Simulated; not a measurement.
1T (CdI2-type) VSe2 (undistorted form, which takes a superstructure on cooling) was calculated with PBE (PAW).

Run with plane-wave cutoff 520 eV, spin-polarised with parallel moments, scalar-relativistic PAW data made under PBE.

Computed at the level's own relaxed cell.

**Question.** What does this level give for the volume per atom, lattice constant a and lattice parameter c?

**Answer.** 
* **volume per atom**: 22.84 Å³/atom
* **lattice constant a**: 3.350 Å
* **lattice parameter c**: 7.051 Å

Note: the magnetic order was assumed, not searched for or taken from measurement; for a layered or molecular solid the relaxed cell lies over 5 % above the published volume, where the minimum can be shallow; the cell comes from a level without a dispersion term, which matters for the spacing of layers, chains or molecules; the moments ended far under their starting size, a low-moment state that need not be the lowest; the volume lies 14 % above that of the published cell.

Static lattice: no zero-point or thermal effects.

Cost on a shared machine: roughly 60 core-minutes.
